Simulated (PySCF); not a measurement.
Several orderings of computed values.

Species are written as SMILES; each is one conformer at its optimised geometry, gas phase, non-relativistic unless stated; the electronic structure was computed with PySCF and density fitting.

Dipoles, sizes and rotational constants follow the conformer. The torsions of the flexible species, by atom-mapped SMILES:
- `[CH2-:1][S:2](=[O:3])(=[O:4])[O:5][CH2:6][CH3:7]`: C1–S2–O5–C6 180°, S2–O5–C6–C7 180°
- `[CH3:1][C:2]([CH3:3])[S:4](=[O:5])(=[O:6])[OH:7]`: C1–C2–S4–O5 163°, H–O7–S4–C2 -162°
- `[CH:1]#[C:2][Si@:3]1([CH3:4])[CH2:5][C@@H:6]([NH2:7])[CH2:8]1`: H–N7–C6–C5 176°, H–N7–C6–C5 -65°
- `[CH3:1][O:2][C:3]([CH3:4])([CH3:5])[CH2:6][O:7][CH2:8][F:9]`: C1–O2–C3–C4 -170°, O2–C3–C6–O7 -79°, C3–C6–O7–C8 -178°, C6–O7–C8–F9 68°
- `[CH3:1][CH:2]([CH3:3])[S:4](=[O:5])(=[O:6])[O-:7]`: C1–C2–S4–O5 61°
- `[CH:1]#[C:2][C@H:3]([CH3:4])[N:5]([SiH3:6])[CH:7]=[CH2:8]`: C2–C3–N5–Si6 -136°, C3–N5–C7–C8 168°
- `[CH3:1][P@@H:2](=[O:3])[c:4]1[cH:5][cH:6][n:7][cH:8][cH:9]1`: C1–P2–C4–C5 64°
- `[CH3:1][O:2][c:3]1[n:4][n:5][c:6]([CH:7]2[CH2:8][CH2:9]2)[o:10]1`: C1–O2–C3–N4 0°, N5–C6–C7–C8 -145°

The conformers of `C#C[C@@H]1CCN([SiH3])C1` aren't listed.

(1) Rank by smallest rotational constant, lowest first (GFN2-xTB).
A. `C=C1C(C)=CC2=C1C=C(F)C=C2`
B. `C#C[Si@]1(C)C[C@@H](N)C1`
C. `[CH2-]S(=O)(=O)OCC`
D. `C(COCF)(C)(OC)C`
E. `CC(C)S(=O)(=O)[O-]`
F. `O=[O+][O-]`
G. `C#C[C@H](C)N([SiH3])C=C`
H. `C[C](C)S(=O)(=O)O` [radical]

(2) Rank by dipole moment, highest first (PBE0/pcSseg-1 at GFN2-xTB geometries).
A. `[SiH3]N(C=C)[C@H](C#C)C`
B. `COC(C)(C)COCF`
C. `C=C1C(C)=Cc2ccc(F)cc21`
D. `O=[O+][O-]`
E. `C[P@@H](=O)c1ccncc1`

(3) Rank by HOMO energy, highest first (PBE0/pcSseg-1 at GFN2-xTB geometries).
A. `O=[O+][O-]`
B. `C#C[Si@]1(C)C[C@@H](N)C1`
C. `COc1nnc(C2CC2)o1`
D. `C#C[C@H](C)N([SiH3])C=C`
E. `C#C[C@@H]1CCN([SiH3])C1`
F. `C=C1C(C)=Cc2ccc(F)cc21`
G. `C[P@@H](=O)c1ccncc1`

(4) Rank by HOMO–LUMO gap, lowest first (PBE0/pcSseg-1 at GFN2-xTB geometries).
A. `O=[O+][O-]`
B. `C#C[C@H](C)N([SiH3])C=C`
C. `N1([SiH3])CC[C@H](C1)C#C`
D. `COC(C)(C)COCF`

Answers

(1) A (0.497 GHz), D (0.820 GHz), B (0.931 GHz), G (1.040 GHz), C (1.400 GHz), H (1.730 GHz), E (1.815 GHz), F (12.376 GHz).

(2) E (3.45 D), C (2.39 D), A (1.23 D), B (0.81 D), D (0.60 D).

(3) D (-6.03 eV), F (-6.18 eV), E (-6.46 eV), B (-6.63 eV), C (-6.86 eV), G (-7.65 eV), A (-9.50 eV).

(4) A (4.72 eV), B (6.43 eV), C (7.07 eV), D (8.68 eV).

Cost: 11 timed runs behind this (inputs of 3 to 22 atoms) needed 1.2 s to 2.8 min of wall time each (median 60 s), on one thread of various Arm Neoverse and Intel Xeon processors (where recorded). Some hosts were shared with other jobs, which can slow a run.
